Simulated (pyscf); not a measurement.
`[SH2]` + `[GaH3]` → `[SH][GaH2]` + `[H][H]`, a four-centre exchange (singlet surface; H–S, Ga–H broken, Ga–S, H–H formed). Single points on ωB97X-D3(BJ)/def2-SVP structures (PySCF, gas phase). Energies in kcal/mol from the separated reactants.

Small-basis levels: PySCF, no dispersion term, spherical d functions. 

Problem. In single points B3LYP/6-31G*+LANL2DZ puts the saddle at 12.6 kcal/mol and the reaction energy at -19.7 kcal/mol. Should these be trusted to within a few kcal/mol? Compare with ωB97M-D3(BJ)/def2-TZVP.

Solution. ωB97M-D3(BJ)/def2-TZVP gives ΔE‡ = 8.7 kcal/mol and ΔE = -19.3 kcal/mol. B3LYP/6-31G*+LANL2DZ lies 3.8 kcal/mol over it in the barrier and 0.4 kcal/mol under it in the reaction energy, so on this step it does not hold to within 3.0 kcal/mol. ωB97M-D3(BJ)/def2-TZVP has limits of its own. On the reactant side the descent ends in an adduct with a Ga–S contact, 14.5 kcal/mol under the separated species and 19.6 kcal/mol under the saddle at ωB97X-D3(BJ)/def2-TZVP. What is counted as formed (Ga–S) is already present as a longer contact in the reactant adduct; forming that adduct is a step of its own. At ωB97X-D3(BJ)/def2-TZVP the barrier from the zero used here is 5.2 kcal/mol. One saddle was located; it need not be the lowest between these sides. In the def2 sets elements up to Kr have no core potential.
